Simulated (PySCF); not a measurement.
PySCF input (TPSS/def2-TZVPD):

```python
from pyscf import gto, scf, dft

mol = gto.M(
    atom='''
    H    -0.00000000   -0.00000000   -1.53619030
    C    -0.00000000   -0.00000000   -0.47198407
    C     0.00000000    0.00000000    0.72801579
    ''',
    basis='def2-tzvpd',
    charge=0,
    spin=1,
    symmetry='C2v',
    verbose=4,
)

mf = dft.UKS(mol, xc='tpss').density_fit(auxbasis='def2-universal-jkfit')
mf.grids.level = 3
mf.conv_tol = 1e-9
mf.max_cycle = 100
mf.max_memory = 1500
mf.kernel()
if not mf.converged:
    mf = mf.newton()
    mf.kernel(mf.make_rdm1())
mf.analyze()
```

End of the output:

```
Extra cycle  E= -76.6521505459079  delta_E= -2.71e-12  |g|= 1.14e-06  |ddm|= 4.08e-06
converged SCF energy = -76.6521505459079  <S^2> = 0.77762587  2S+1 = 2.0274377
**** SCF Summaries ****
Total Energy =                         -76.652150545907901
Nuclear Repulsion Energy =              20.261107372302927
One-electron Energy =                 -142.166609434547837
Two-electron Energy =                   45.253351516336998
Two-electron Coulomb Energy =           56.369725172144960
DFT Exchange-Correlation Energy =      -11.116373655807962
HOMO-LUMO gap [eV] =                     1.234870013918939
Wave-function symmetry = A1
alpha occupancy for each irrep:     A1   A2   B1   B2
                                     5    0    1    1
beta  occupancy for each irrep:     A1   A2   B1   B2
                                     4    0    1    1
**** MO energy ****
alpha MO #1 (A1 #1), energy= -10.0532902250613 occ= 1
alpha MO #2 (A1 #2), energy= -10.0104377192232 occ= 1
alpha MO #3 (A1 #3), energy= -0.719034094894219 occ= 1
alpha MO #4 (A1 #4), energy= -0.516449421760026 occ= 1
alpha MO #5 (A1 #5), energy= -0.364273930926064 occ= 1
alpha MO #6 (B1 #1), energy= -0.284621045388821 occ= 1
alpha MO #7 (B2 #1), energy= -0.284621039724461 occ= 1
alpha MO #8 (B2 #2), energy= -0.0153859173736962 occ= 0
alpha MO #9 (B1 #2), energy= -0.0153858631627719 occ= 0
alpha MO #10 (A1 #6), energy= 0.0169981330078603 occ= 0
alpha MO #11 (A1 #7), energy= 0.0350751451748157 occ= 0
alpha MO #12 (A1 #8), energy= 0.0859215226170207 occ= 0
alpha MO #13 (B2 #3), energy= 0.147700573022986 occ= 0
alpha MO #14 (B1 #3), energy= 0.147700582013954 occ= 0
alpha MO #15 (A1 #9), energy= 0.180791831305559 occ= 0
alpha MO #16 (A2 #1), energy= 0.180791839206514 occ= 0
alpha MO #17 (A1 #10), energy= 0.185098505604662 occ= 0
alpha MO #18 (B2 #4), energy= 0.188973627654988 occ= 0
alpha MO #19 (B1 #4), energy= 0.188973644582903 occ= 0
alpha MO #20 (A1 #11), energy= 0.235234080225484 occ= 0
alpha MO #21 (A1 #12), energy= 0.246652183335868 occ= 0
alpha MO #22 (A1 #13), energy= 0.288353114870329 occ= 0
alpha MO #23 (A2 #2), energy= 0.288353129011755 occ= 0
alpha MO #24 (B2 #5), energy= 0.295489168078799 occ= 0
alpha MO #25 (B1 #5), energy= 0.295489184613216 occ= 0
alpha MO #26 (A1 #14), energy= 0.343597715001493 occ= 0
alpha MO #27 (B2 #6), energy= 0.406192261873214 occ= 0
alpha MO #28 (B1 #6), energy= 0.40619228195833 occ= 0
alpha MO #29 (A1 #15), energy= 0.442250579782034 occ= 0
alpha MO #30 (A1 #16), energy= 0.511040518922435 occ= 0
alpha MO #31 (B1 #7), energy= 0.570035464603659 occ= 0
alpha MO #32 (B2 #7), energy= 0.57003549202041 occ= 0
alpha MO #33 (A1 #17), energy= 0.588156832363051 occ= 0
alpha MO #34 (A1 #18), energy= 0.711494372111394 occ= 0
alpha MO #35 (A1 #19), energy= 0.73330343030813 occ= 0
alpha MO #36 (A2 #3), energy= 0.73330364194829 occ= 0
alpha MO #37 (B2 #8), energy= 0.841215008463896 occ= 0
alpha MO #38 (B1 #8), energy= 0.841215076552993 occ= 0
alpha MO #39 (A1 #20), energy= 0.857004311573963 occ= 0
alpha MO #40 (A2 #4), energy= 0.994428180202249 occ= 0
alpha MO #41 (A1 #21), energy= 0.994428195933104 occ= 0
alpha MO #42 (B1 #9), energy= 1.12994049838108 occ= 0
alpha MO #43 (B2 #9), energy= 1.12994051430516 occ= 0
alpha MO #44 (A1 #22), energy= 1.15022666807945 occ= 0
alpha MO #45 (A1 #23), energy= 1.33197414056336 occ= 0
alpha MO #46 (B2 #10), energy= 1.40119520952338 occ= 0
alpha MO #47 (B1 #10), energy= 1.40119523249628 occ= 0
alpha MO #48 (A1 #24), energy= 1.67418098536327 occ= 0
alpha MO #49 (A1 #25), energy= 1.72293835233 occ= 0
alpha MO #50 (B2 #11), energy= 1.748592098022 occ= 0
alpha MO #51 (B1 #11), energy= 1.74859213260502 occ= 0
alpha MO #52 (A1 #26), energy= 1.90652643081358 occ= 0
alpha MO #53 (A1 #27), energy= 2.08931851714844 occ= 0
alpha MO #54 (B2 #12), energy= 2.17172286156883 occ= 0
alpha MO #55 (B1 #12), energy= 2.17172289381849 occ= 0
alpha MO #56 (A1 #28), energy= 2.47761332682507 occ= 0
alpha MO #57 (A2 #5), energy= 2.47761689112513 occ= 0
alpha MO #58 (B1 #13), energy= 2.49166928162067 occ= 0
alpha MO #59 (B2 #13), energy= 2.49166928162516 occ= 0
alpha MO #60 (B2 #14), energy= 2.68308561863164 occ= 0
alpha MO #61 (B1 #14), energy= 2.68308566682628 occ= 0
alpha MO #62 (A1 #29), energy= 2.72820911652071 occ= 0
alpha MO #63 (B1 #15), energy= 2.91073376835947 occ= 0
alpha MO #64 (B2 #15), energy= 2.91073376836486 occ= 0
alpha MO #65 (A1 #30), energy= 2.91725965274715 occ= 0
alpha MO #66 (B2 #16), energy= 3.02617084943239 occ= 0
alpha MO #67 (B1 #16), energy= 3.02617087136578 occ= 0
alpha MO #68 (A1 #31), energy= 3.02856621447111 occ= 0
alpha MO #69 (A2 #6), energy= 3.02856703320807 occ= 0
alpha MO #70 (A2 #7), energy= 3.12752709383179 occ= 0
alpha MO #71 (A1 #32), energy= 3.12752891010268 occ= 0
alpha MO #72 (A1 #33), energy= 3.27798410482717 occ= 0
alpha MO #73 (A1 #34), energy= 3.58683883381716 occ= 0
alpha MO #74 (A2 #8), energy= 3.58684158167657 occ= 0
alpha MO #75 (B2 #17), energy= 3.73708057844068 occ= 0
alpha MO #76 (B1 #17), energy= 3.73708062866702 occ= 0
alpha MO #77 (A1 #35), energy= 4.13657550128925 occ= 0
alpha MO #78 (B2 #18), energy= 4.66583374804298 occ= 0
alpha MO #79 (B1 #18), energy= 4.66583377813358 occ= 0
alpha MO #80 (A1 #36), energy= 4.67323856658353 occ= 0
alpha MO #81 (A1 #37), energy= 5.34514162103907 occ= 0
alpha MO #82 (A1 #38), energy= 21.9716883014387 occ= 0
alpha MO #83 (A1 #39), energy= 22.6184575482978 occ= 0
beta  MO #1 (A1 #1), energy= -10.0325273238885 occ= 1
beta  MO #2 (A1 #2), energy= -10.0106482455289 occ= 1
beta  MO #3 (A1 #3), energy= -0.703153205185256 occ= 1
beta  MO #4 (A1 #4), energy= -0.50628648175072 occ= 1
beta  MO #5 (B1 #1), energy= -0.271007217010205 occ= 1
beta  MO #6 (B2 #1), energy= -0.271007194224162 occ= 1
beta  MO #7 (A1 #5), energy= -0.225626557860718 occ= 0
beta  MO #8 (B2 #2), energy= 0.00927917816009183 occ= 0
beta  MO #9 (B1 #2), energy= 0.00927926876300761 occ= 0
beta  MO #10 (A1 #6), energy= 0.0188702932354552 occ= 0
beta  MO #11 (A1 #7), energy= 0.0458070464830307 occ= 0
beta  MO #12 (A1 #8), energy= 0.100756510150568 occ= 0
beta  MO #13 (B1 #3), energy= 0.153979340038208 occ= 0
beta  MO #14 (B2 #3), energy= 0.153979371710678 occ= 0
beta  MO #15 (A1 #9), energy= 0.182308383258075 occ= 0
beta  MO #16 (A2 #1), energy= 0.182308405602956 occ= 0
beta  MO #17 (A1 #10), energy= 0.198030060808492 occ= 0
beta  MO #18 (B2 #4), energy= 0.203204279775188 occ= 0
beta  MO #19 (B1 #4), energy= 0.203204350779065 occ= 0
[...]
```

It need not be the lowest isomer of its formula.
